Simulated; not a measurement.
# BNH (doublet): from Hartree-Fock to the top rungs at scale of all distances = 2.402, 6-31G

One table from this session's results is given with a row withheld; the runs are named, their logs left out.

Program: an electronic-structure code, Gaussian basis. Level of theory: 6-31G, core rule «outside noble gas», up to 2 orbitals frozen. These are calculated values, not measurements.

Plan: UHF; CCSD(T) on ROHF; CCSD(T) on UHF; BCCD(T) on ROHF; CISD; CCSDT(Q) on ROHF; CCSDT(Q) on UHF; CISDTQ; CCSDTQ on ROHF; CASSCF and MRCISD+Q, 3 electrons in 3 orbitals; CASSCF and NEVPT2, 3 electrons in 3 orbitals; CASSCF and MRCISD+Q, 9 electrons in 9 orbitals; CASSCF and NEVPT2, 9 electrons in 9 orbitals; Full CI; Full CI in the symmetry of the determinant.

18 further runs of the same task are left out: 1 for a mislabelled method, 2 for a known fault of the program, 10 that didn't finish, 5 set aside as unsound or not needed.

## What is computed

The geometry derives from a PBE0/def2-TZVP stationary point (not a proven minimum). All distances are scaled together.

3 atoms, charge 0, spin multiplicity 2.

Atoms are counted from 1 here; the program's logs count them from 0.

No contacts short enough for the rule that draws bonds.

Geometry (Å):

```
B     0.0000    0.0000   -2.7701
N     0.0000    0.0000    0.1929
H     0.0000    0.0000    2.5772
```

Set-up of the first run:

Contents of in.yaml:

```yaml
crystal:
  periodic: [false, false, false]
  atoms:
    - {symbol: B, position_ang: [0.000000, 0.000000, -2.770094]}
    - {symbol: N, position_ang: [0.000000, 0.000000, 0.192888]}
    - {symbol: H, position_ang: [0.000000, 0.000000, 2.577207]}
basis:
  gaussian: {orbitals: 6-31G}
magnetization: {spin_polarized: true, initial_magnetization: 1}
hamiltonian: {xc: hf}
output: {orbitals: {seedname: orbitals}}
```

Run with:

```
$ dft run in.yaml --threads 1 --pin off --events-out ev --progress --plain --max-ram 2393MiB
```

Steps of the session up to this table: UHF; CCSD(T) on ROHF; CCSD(T) on UHF; BCCD(T) on ROHF; CISD; CCSDT(Q) on ROHF; CCSDT(Q) on UHF; CISDTQ; CCSDTQ on ROHF; CASSCF and MRCISD+Q, 3 electrons in 3 orbitals; CASSCF and NEVPT2, 3 electrons in 3 orbitals; CASSCF and MRCISD+Q, 9 electrons in 9 orbitals; CASSCF and NEVPT2, 9 electrons in 9 orbitals; Full CI; Full CI in the symmetry of the determinant.

One table of the session follows, with a row left open; its other results are not shown here.

It belongs to the step «Misses and costs». 

| method | from FCI (meV) |
| --- | --- |
| UHF | +2338.0 |
| UMP2 | ? |
| UCCSD | +108.1 |
| UCCSD(T) | +70.9 |
| UCCSDT | +22.1 |
| UCCSDT(Q) | +17.4 |
| CASSCF valence | +1317.6 |
| NEVPT2 valence | +440.6 |
| MRCISD valence | +43.4 |
| MRCISD+Q valence | +14.1 |
| FCI | 0 |

Q: Estimate the row for UMP2 from the others.

**Answer.** from FCI (meV): +915.3. In the column «from FCI (meV)» it lies between NEVPT2 valence (+440.6) and CASSCF valence (+1317.6).

Left out of the table: CASSCF pair, NEVPT2 pair, MRCISD pair, MRCISD+Q pair (the active space lost an orbital or holds another state than full CI finds).

Caveats from the session: The determinant is far from a pure spin state, so its energy mixes those of several spin states (harmless only where they are near-degenerate, as at dissociation). The report flags that the cluster equations may have other roots. Left out of the table: ROHF, RMP2, CISD, RCCSD, RCCSD(T), BCCD(T), RCCSDT, CISDTQ, RCCSDT(Q), RCCSDTQ (another determinant or state than the rows shown). Levels on UHF freeze UHF's core orbitals, full CI those of ROHF, so the U rows can settle a little off it for that reason alone. Warnings in the runs' records: large orbital response.

Time and hardware: 15 timed runs behind this (inputs of 3 atoms) took 0.27 s to 4.4 min of wall time each (median 3.9 s), on one thread of Arm Neoverse V2. Of these: CCSD(T)/6-31G (2 runs), 2.4 to 3.9 s each; BCCD(T)/6-31G, 3.6 s; CCSDT(Q)/6-31G (2 runs), 8 to 11 s each; CCSDTQ/6-31G, 3.2 min. Each time covers all that its run computed. The hosts were shared, and the program was a development build.
